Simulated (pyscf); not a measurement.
O=Mo(F)(F)(F)–F + H₂ → O=MoH(F)(F)–F + HF (four-centre exchange; singlet surface; F–Mo, H–H broken, H–Mo, F–H formed). Optimised with ωB97X-D3(BJ)/def2-SVP in PySCF. Energies in kcal/mol from the separated reactants.

```
level                   barrier  reaction energy
----------------------  -------  ---------------
ωB97X-D3(BJ)/def2-TZVP     37.9            +22.9
PBE/def2-TZVP              34.6            +25.7
r²SCAN/def2-TZVP           36.1            +28.2
B3LYP-D3(BJ)/def2-TZVP     37.9            +23.7
ωB97M-D3(BJ)/def2-TZVP     37.8            +21.0
HF/def2-TZVP               51.7            +15.7
```

The functionals in the table span 3.3 kcal/mol in this barrier, from PBE to ωB97X-D3(BJ). On the product side the descent ends in a complex, 6.4 kcal/mol under the separated species and 21.4 kcal/mol under the saddle at ωB97X-D3(BJ)/def2-TZVP. At the saddle there is also a short H–Mo contact that neither side keeps. One saddle was located; it need not be the lowest between these sides. Elements past Kr carry the def2 core potentials, without spin-orbit coupling.
